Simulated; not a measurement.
Spin states of fluoromethane, started from a rough parent molecule geometry. Each multiplicity (1, 3) was relaxed separately, from its own r2SCANh/def2-TZVP geometry; that of the singlet:

```xyz
5

C     -0.0636     0.0093     0.0050
F      1.2987    -0.1905    -0.1009
H     -0.3627    -0.1418     1.0424
H     -0.2962     1.0279    -0.3067
H     -0.5762    -0.7050    -0.6398
```

Charge 0. Energies are electronic, without zero-point terms. Runs at multiplicity 5 are not shown (unconverged, doubtful or too high), so this orders the listed states alone. The multiplicity alone is fixed; the spatial state is the one that the search reached.

Results with frozen-core CCSD(T)/def2-TZVP (restricted for the singlet, unrestricted otherwise):

```tsv
state	ΔE (kcal/mol)	<S²> of the reference	point group	bonding	Hessian
singlet	0.0	0.00	C3v	same bonds	minimum
triplet	105.6	2.01	C1	separated CH2F + H (closest contact F···H 3.5 Å), [CH2]F.[H]	very flat minimum (lowest mode 10 cm⁻¹; its symmetry is not resolved)
```

- singlet: Bonds (Å): C1–F2 1.385, C1–H3 1.092, C1–H4 1.092, C1–H5 1.092; angles (°): F2–C1–H3 108.9, F2–C1–H4 108.9, F2–C1–H5 108.9, H3–C1–H4 110.1, H3–C1–H5 110.1, H4–C1–H5 110.1.
- triplet: Distances (Å): C1–F2 1.341, C1–H3 1.082, C1–H5 1.082; angles (°): F2–C1–H3 114.5, F2–C1–H5 114.5, H3–C1–H5 123.9; closest contact between the pieces: F2···H4 3.53.

triplet: Which piece holds the spin is not read from the run.
triplet: Distances between the pieces and their soft modes are only loosely converged.
